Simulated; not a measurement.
```yaml
crystal:
  periodic: [false, false, false]
  atoms:
    - {symbol: C, position_ang: [-0.491291, 0.513920, -0.177383]}
    - {symbol: C, position_ang: [0.584320, 0.061321, 0.360541]}
    - {symbol: S, position_ang: [0.413473, -1.693117, 0.269994]}
    - {symbol: S, position_ang: [-0.867396, -0.905404, -1.347147]}
    - {symbol: H, position_ang: [-0.620631, 1.322959, -0.904645]}
    - {symbol: H, position_ang: [-1.346871, 0.621830, 0.618533]}
    - {symbol: H, position_ang: [1.533976, 0.119822, -0.248455]}
    - {symbol: H, position_ang: [0.847775, 0.287316, 1.423931]}
basis:
  gaussian: {orbitals: def2-TZVPPP}
hamiltonian: {xc: {name: HSE06}}
accuracy: high
output: {forces: true}
```

```sh
$ dft run in.yaml --threads 2 --pin off --events-out ev --progress --plain --max-ram 4352MiB
```

It prints (some lines left out):

```
Error: <dir> can't be read: No such file or directory (os error 2)
```
